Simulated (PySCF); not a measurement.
Spectrum to structure. Theory: PySCF 2.14.0, density-fitted response routines, TDDFT CAM-B3LYP/def2-SVPD, vertical, gas phase, core orbitals frozen in the response. Geometries: PBE0-D3(BJ)/def2-SVP, one conformer each.

| state | ν̃ (cm⁻¹) | f | main configurations (H = HOMO, L = LUMO) |
| --- | --- | --- | --- |
| S1 | 47880 | 0.430 | H→L (94%) |
| S2 | 52390 | 0.0003 | H-1→L (73%) |
| S3 | 53860 | 0.0001 | H→L+2 (31%), H→L+4 (25%), H-1→L (17%) |
| S4 | 56350 | 0.0007 | H-2→L (86%) |
| S5 | 58240 | 0.0000 | H→L+1 (67%), H→L+4 (25%) |
| S6 | 61250 | 0.0000 | H-4→L (73%), H-5→L (17%) |

Orbital energies (eV): HOMO-3 -11.57, HOMO-2 -11.03, HOMO-1 -10.77, HOMO -8.87, LUMO -0.26, LUMO+1 1.11, LUMO+2 1.50.

Question: Which candidate is it? All have the formula C6H7N.
A. `Cc1ccccn1`
B. `Nc1ccccc1`
C. `N#CC=C1CCC1`
D. `CC1=CC=CN=C1`

Answer: C. Its S1, at 5.94 eV, is the highest among the candidates; the nearest of the others has S1 at 5.10 eV. S1 is HOMO→LUMO (94%). Löwdin shares by element: HOMO carbon 62% or more, nitrogen 18% (atoms not listed hold the other 20%); LUMO carbon 59% or more, nitrogen 13% (atoms not listed hold the other 28%). At the same level the other candidates give, for their lowest levels:
- `Cc1cccnc1`: 5.01 eV (f 0.005); 5.43 eV (f 0.003); 5.45 eV (f 0.049); 6.27 eV (f 0.058); 7.12 eV (f 0.002); T1 4.17 eV; HOMO -8.55, LUMO 0.29 eV
- `Nc1ccccc1`: 4.89 eV (f 0.038); 5.56 eV (f 0.067); 5.74 eV (f 0.081); 6.45 eV (f 0.001); 6.46 eV (f 0.004); T1 3.88 eV; HOMO -7.13, LUMO 0.95 eV
- `Cc1ccccn1`: 5.10 eV (f 0.004); 5.37 eV (f 0.000); 5.50 eV (f 0.052); 6.25 eV (f 0.073); 7.14 eV (f 0.002); T1 4.16 eV; HOMO -8.54, LUMO 0.37 eV
Triplets come from the Tamm–Dancoff approximation.

Time and hardware: 4 timed runs behind this (TDDFT CAM-B3LYP/def2-SVPD; inputs of 14 atoms) needed 52 s to 2.5 min of wall time each, on one thread of Arm Neoverse N1 or Arm Neoverse V1 (where recorded). Some hosts were shared with other jobs.
